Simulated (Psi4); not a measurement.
# C2H2F2 (SMILES F/C=C\F) at wB97X-D/pcseg-1 (sweep point 2)

Aim: the vertical ionisation energy of C2H2F2 at wB97X-D/pcseg-1 (sweep point 2), from 2 runs. 

The calculation is run with Psi4 1.11.

## 1. The structure to begin with

C2H2F2: 6 atoms, total charge 0, spin state singlet. As SMILES, `F/C=C\F`. The shape is that of a GFN2-xTB optimisation.

Bond lengths: F1–C2 1.335 Å, C2–C3 1.321 Å, C3–F4 1.335 Å, C2–H5 1.079 Å, C3–H6 1.078 Å. Angles: F1–C2–C3 123.7°, C2–C3–F4 123.7°, F1–C2–H5 113.2°, C3–C2–H5 123.0°, C2–C3–H6 123.2°, F4–C3–H6 113.1°.

## 2. A single-point energy at wB97X-D/pcseg-1 (sweep point 2)

Input file input.inp:

```
memory 1.6 GB

molecule {
  0 1
  F      0.192360    -0.836360    -1.520840
  C      0.405210     0.027280    -0.525710
  C     -0.327390     0.076410     0.572410
  F     -1.362570    -0.733090     0.808990
  H      1.239650     0.687180    -0.705780
  H     -0.147270     0.778580     1.370930
  units angstrom
  symmetry c1
}

set {
  reference            rks
  puream               true
  scf_type             pk
  dft_radial_points    99
  dft_spherical_points 590
}

result, w = energy("wb97x-d/pcseg-1", return_wfn=True)
```

The run is started by

```sh
psi4 -i input.inp -o input.out -n 1
```

input.out (excerpt; [...] marks lines left out):

```text
[...]
  Running in c1 symmetry.
[...]
  Nuclear repulsion =  113.607617687594839
[...]
  Multiplicity = 1
[...]
  Nalpha       = 16
  Nbeta        = 16
[...]
    Number of basis functions: 66
[...]
   @RKS iter   1:  -276.85171367853576   -4.63167e-01   5.34904e-03 DIIS/ADIIS
[...]
   @RKS iter   7:  -276.90963182894575   -4.78059e-08   4.98939e-07 DIIS
[...]
    Orbital Energies [Eh]
    ---------------------
    Doubly Occupied:
       1A    -24.824160     2A    -24.823901     3A    -10.382881
       4A    -10.381893     5A     -1.357508     6A     -1.345438
       7A     -0.894541     8A     -0.729943     9A     -0.658542
      10A     -0.646229    11A     -0.584924    12A     -0.584020
      13A     -0.552205    14A     -0.504076    15A     -0.472341
      16A     -0.351395
[...]
  @RKS Final Energy:  -276.90963182894575
   => Energetics <=
    Nuclear Repulsion Energy =            113.6076176875948391
    One-Electron Energy =                -607.3159615564486558
    Two-Electron Energy =                 239.5652934780362102
    DFT Exchange-Correlation Energy =     -22.7656855755987522
    Empirical Dispersion Energy =          -0.0008958625294023
    VV10 Nonlocal Energy =                  0.0000000000000000
    Total Energy =                       -276.9096318289457486
[...]
 Multipole Moments:
 ------------------------------------------------------------------------------------
     Multipole            Electronic (a.u.)      Nuclear  (a.u.)        Total (a.u.)
 ------------------------------------------------------------------------------------
 L = 1.  Multiply by 2.5417464519 to convert [e a0] to [Debye]
 Dipole X            :         -1.5734002            2.1242819            0.5508817
 Dipole Y            :         -2.1114495            2.8496707            0.7382213
 Dipole Z            :         -0.9587929            1.2928243            0.3340314
 Magnitude           :                                                    0.9798052
[...]
```

It took 9.9 s on 1 thread of Intel Xeon Platinum 8259CL at 2.50GHz (Skylake/Cascade Lake), shared host; peak memory 0.83 GiB.

## 3. The doublet cation at the same level

Input file input.dat:

```
memory 1.6 GB

molecule {
  1 2
  F      0.192360    -0.836360    -1.520840
  C      0.405210     0.027280    -0.525710
  C     -0.327390     0.076410     0.572410
  F     -1.362570    -0.733090     0.808990
  H      1.239650     0.687180    -0.705780
  H     -0.147270     0.778580     1.370930
  units angstrom
  symmetry c1
}

set {
  reference            uks
  puream               true
  scf_type             pk
  dft_radial_points    99
  dft_spherical_points 590
  maxiter              150
}

e_tot, wfn = energy('wb97x-d/pcseg-1', return_wfn=True)
print_variables()
```

The run is started by

```sh
psi4 -n 1 input.dat output.dat
```

output.dat (excerpt; [...] marks lines left out):

```text
[...]
  Running in c1 symmetry.
[...]
  Nuclear repulsion =  113.607617687594839
[...]
  Multiplicity = 2
[...]
  Nalpha       = 16
  Nbeta        = 15
[...]
    Number of basis functions: 66
[...]
   @UKS iter   1:  -276.50301552161079   -1.14469e-01   3.23286e-03 DIIS/ADIIS
[...]
   @UKS iter   9:  -276.52665833610797   -6.94075e-09   3.13405e-07 DIIS
[...]
   @S^2 Observed:                7.521083770E-01
[...]
    Orbital Energies [Eh]
    ---------------------
    Alpha Occupied:
       1A    -25.138053     2A    -25.137834     3A    -10.729794
       4A    -10.728785     5A     -1.663161     6A     -1.649503
       7A     -1.239114     8A     -1.029073     9A     -0.960666
      10A     -0.952062    11A     -0.897515    12A     -0.878778
      13A     -0.857029    14A     -0.796492    15A     -0.771399
      16A     -0.687262
    Alpha Virtual:
      17A     -0.240522    18A     -0.156632    19A     -0.075190
      20A     -0.051499    21A      0.035050    22A      0.149734
      23A      0.184861    24A      0.202595    25A      0.222129
[...]
  @UKS Final Energy:  -276.52665833610797
   => Energetics <=
    Nuclear Repulsion Energy =            113.6076176875948391
    One-Electron Energy =                -597.5204953635591210
    Two-Electron Energy =                 229.9261125854492889
    DFT Exchange-Correlation Energy =     -22.5389973830635917
    Empirical Dispersion Energy =          -0.0008958625294023
    VV10 Nonlocal Energy =                  0.0000000000000000
    Total Energy =                       -276.5266583361079711
[...]
 Multipole Moments:
 ------------------------------------------------------------------------------------
     Multipole            Electronic (a.u.)      Nuclear  (a.u.)        Total (a.u.)
 ------------------------------------------------------------------------------------
 L = 1.  Multiply by 2.5417464519 to convert [e a0] to [Debye]
 Dipole X            :         -1.0904688            2.1242819            1.0338132
 Dipole Y            :         -1.4638466            2.8496707            1.3858241
 Dipole Z            :         -0.6649351            1.2928243            0.6278891
 Magnitude           :                                                    1.8394355
[...]
```

It took 15 s on 1 thread of Intel Xeon Platinum 8259CL at 2.50GHz (Skylake/Cascade Lake), shared host; peak memory 0.83 GiB.

## 4. Outcome

At wB97X-D/pcseg-1 (sweep point 2):

| quantity | value |
| --- | --- |
| singlet C2H2F2: total energy | -276.90963 Eh |
| singlet C2H2F2: dipole moment | 2.49 D |
| singlet C2H2F2: HOMO energy | -9.56 eV |
| singlet C2H2F2: LUMO energy | 2.26 eV |
| singlet C2H2F2: HOMO–LUMO gap | 11.82 eV |
| singlet C2H2F2: dispersion energy | -2.35 kJ/mol |
| doublet cation: total energy | -276.52666 Eh |
| doublet cation: HOMO energy (highest over α and β) | -18.70 eV |
| doublet cation: LUMO energy (lowest over α and β) | -11.25 eV |
| doublet cation: dispersion energy | -2.35 kJ/mol |
| doublet cation: ⟨S²⟩ | 0.752 |
| vertical ionisation energy (to the doublet cation) | 10.421 eV |

What this shows: The vertical ionisation energy comes to 10.42 eV (1005 kJ/mol). The negative HOMO energy of the first species, 9.56 eV, lies 0.86 eV below that difference.
